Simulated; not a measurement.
One change: `NCSP` becomes `CSP`.

PBE0-D4/def2-TZVP geometries, multiplicity 1. Each molecule was computed in one conformer, which needn't be the lowest.

```csv
property,`NCSP`
HOMO–LUMO gap (PBE/def2-TZVPP) / eV,4.42
LUMO energy (B3LYP/def2-TZVPP) / eV,-0.41
HOMO energy (PBE0/def2-TZVPP) / eV,-6.78
LUMO energy (PBE/def2-TZVPP) / eV,-1.09
HOMO energy (ωB97M-V/def2-TZVPP) / eV,-8.99
"ideal-gas entropy at 298 K and 1 bar (rigid rotor, harmonic PBE0-D4/def2-TZVP) / J/(mol·K)",329
```

What does the change do to each property? (An estimate is asked.)

The program gave:
```
                                                                                  property  `CSP`  shift
                                                       HOMO–LUMO gap (PBE/def2-TZVPP) / eV   4.53   0.11
                                                       LUMO energy (B3LYP/def2-TZVPP) / eV  -0.40   0.01
                                                        HOMO energy (PBE0/def2-TZVPP) / eV  -6.84  -0.06
                                                         LUMO energy (PBE/def2-TZVPP) / eV  -1.09   0.00
                                                     HOMO energy (ωB97M-V/def2-TZVPP) / eV  -9.03  -0.04
ideal-gas entropy at 298 K and 1 bar (rigid rotor, harmonic PBE0-D4/def2-TZVP) / J/(mol·K)    310    -19
```

The zero-point energy changes by -48.8 kJ/mol with -6 modes.

B3LYP here is the variant with VWN-RPA as its local correlation; programs differ in this.

Positive LUMOs are unbound, so they and the gaps depend on the basis.

Wall-clock times of runs on species here (8 to 10 atoms): PBE0-D4/def2-TZVPP single point (2 runs), 2.8 to 4.5 s each; B97M-V/def2-TZVPP single point (2 runs), 9.5 to 15 s each; wB97M-V/def2-TZVPP single point (2 runs), 11 to 17 s each; PBE0-D4/def2-TZVP relaxation (2 runs), 28 to 50 s each; PBE0-D4/def2-TZVP vibrational analysis (2 runs), 78 s to 3.3 min each. They ran on 2 threads of Arm Neoverse V1. The hosts were shared with other jobs. The program was a development build.
